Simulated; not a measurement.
Saddle point of CH$_{3}$NOS, closed shell (CH₃NOS ([NH2][C]([O])[SH]) → CH₃NOS ([NH][C]([OH])[SH]); bonds formed: H1–O5; bonds broken: H1–N2), PBE0-D4/def2-TZVP structure:

| atom | x (Å) | y (Å) | z (Å) |
| --- | --- | --- | --- |
| H1 | -0.8172 | -1.3262 | -0.0946 |
| N2 | -0.3559 | -0.6807 | 0.9707 |
| C3 | -0.0053 | -0.0004 | -0.0817 |
| S4 | 0.8996 | 1.4839 | -0.1322 |
| O5 | -0.4435 | -0.6108 | -1.1192 |
| H6 | -0.1480 | -0.4384 | 1.9274 |
| H7 | 0.8703 | 1.5725 | -1.4705 |

Energies are electronic, without zero-point energy. Barriers and step energies count from the start structure reached by relaxing down the imaginary mode; all methods use the PBE0-D4 structures, on which another method's saddle can fall below an end. Basis: def2-TZVPP, with def2-QZVPP for the basis limit; cores frozen in the correlated methods. B3LYP uses VWN-RPA correlation. Extrapolation: Hartree–Fock as exp(−7.88 √X), correlation as X^−2.97.

```
      method  barrier (kcal/mol)  step energy (kcal/mol)
       SPW92               39.89                   16.18
      PBE-D4               43.79                   16.39
     BLYP-D4               46.53                   16.43
   r2SCAN-D4               47.06                   16.54
      B97M-V               49.68                   15.80
     PBE0-D4               47.53                   16.10
    B3LYP-D4               49.27                   16.23
  r2SCAN0-D4               49.44                   16.17
    BHLYP-D4                   ?                   15.97
CAM-B3LYP-D4               49.50                   16.06
     wB97X-V               49.33                   15.80
     wB97M-V                   ?                   15.05
      B2PLYP               48.70                   15.88
    PBE-QIDH               48.75                   15.72
  RPA on PBE                   ?                   13.71
          HF               61.68                   15.98
         MP2               46.82                   14.95
        CCSD               50.68                   14.02
     CCSD(T)               48.27                   14.00
```

(1) Fill in the withheld barriers. (An estimate is asked for; the value comes from the calculation.)

T1 diagnostic: at most 0.018.

## Answers

(1) The calculation gives: wB97M-V 48.36; BHLYP-D4 53.74; RPA on PBE 47.03 kcal/mol. Each is the energy of the saddle less that of the start structure, by the same method.

For comparison, the barrier by CCSD(T) at an estimated basis limit (MP2 extrapolated from triple and quadruple zeta, plus CCSD(T) − MP2 in triple zeta) is 48.05 kcal/mol.

Labels in which every atom is bracketed show which atoms are joined, not bond orders.

For scale, one of the runs: CCSD(T)/def2-TZVPP, 177 basis functions, launched by `dft run in.yaml --threads 2 --pin off --events-out ev --progress --plain --max-ram 4352MiB`. Time: 44 s of wall clock on 2 CPU threads of an Arm Neoverse V1; the host was shared. Peak host memory: 1.7 GiB.
